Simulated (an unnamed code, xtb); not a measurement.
## Relaxing a trial structure of C3HFO

The starting geometry of this gas-phase singlet was built from a drawn formula by distance geometry and a force field; its bonds are those of `[CH]C(F)=C=O`.

| atom | x (Å) | y (Å) | z (Å) |
| --- | --- | --- | --- |
| C | -0.0845 | -1.8151 | -1.2405 |
| C | 0.2144 | -3.0834 | -0.5850 |
| C | 0.9535 | -3.1291 | 0.4060 |
| F | -0.3198 | -4.1728 | -1.1432 |
| O | 1.6527 | -3.1984 | 1.3576 |
| H | -0.2977 | -0.8884 | -1.6590 |

**Question.** Predict what it relaxes into with r2SCAN-D4/def2-SVP.

**Answer.** It rearranges to `O=C1C=C1F`. Distances that change by over a tenth: C2–C3 (1.24 → 1.44 Å). Contacts that close: C1–C3 (2.35 → 1.46 Å).

The energy falls by 3.00 eV over 14 steps:

| step | E − E(last) (eV) |
| --- | --- |
| 1 | 3.001 |
| 2 | 1.651 |
| 4 | 1.369 |
| 5 | 1.338 |
| 7 | 0.786 |
| 8 | 0.123 |
| 10 | 0.003 |
| 11 | 0.001 |
| 13 | 0.000 |
| 14 | 0.000 |

Final geometry (Å):

```xyz
6

C     0.1864   -2.0180   -0.8206
C     0.0580   -3.3519   -0.7728
C     0.8781   -2.7432    0.2422
F    -0.5252   -4.3440   -1.4012
O     1.5856   -2.7531    1.2071
H    -0.0642   -1.0771   -1.3187
```

From the same start GFN2-xTB reaches the same bonding as this run.

The end wasn't checked by frequencies. Run with the unnamed code, 8.4 s on 2 threads of Intel(R) Xeon(R) 6975P-C (Granite Rapids) (shared host).
